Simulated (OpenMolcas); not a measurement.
**C3H4F2 (SMILES C/C(F)=C\F): name the method**

C3H4F2: 9 atoms, total charge 0, spin state singlet. SMILES: `C/C(F)=C\F`. Geometry: relaxed at PBE0-D4/def2-TZVP.

```
atom    x (Å)    y (Å)    z (Å)
   C  -0.0836  -0.9056  -0.7071
   C   0.4636   0.1938   0.1109
   F   1.8039   0.3066   0.0672
   C  -0.1908   1.0618   0.8647
   F  -1.5259   1.0182   0.9628
   H  -1.1689  -0.9341  -0.6233
   H   0.3243  -1.8647  -0.3768
   H   0.1890  -0.7701  -1.7573
   H   0.2769   1.8479   1.4419
```

A calculation with OpenMolcas 26.06 gave:

The total energy is -316.2607 Eh. The dipole moment is 0.57 D. The HOMO energy is -5.26 eV and the LUMO energy is 0.21 eV. The HOMO–LUMO gap is 5.47 eV. The largest force is 1.100 eV/Å.

Which of these levels gave the numbers?
A. revPBE/6-31G* (spherical functions)
B. SVWN5/6-31G* (spherical functions)
C. M06-L/6-31G* (spherical functions)
D. r2SCAN/6-31G* (spherical functions)

A. The others give -316.2052 Eh (r2SCAN/6-31G* (spherical functions)), -314.0051 Eh (SVWN5/6-31G* (spherical functions)), -316.3220 Eh (M06-L/6-31G* (spherical functions)).

Time and hardware: 4 timed runs behind this (inputs of 9 atoms) took 22 to 41 s of wall time each, on one thread of Arm Neoverse V2. Launch command of the longest: `pymolcas calc.input > calc.log`. The hosts were shared with other jobs.
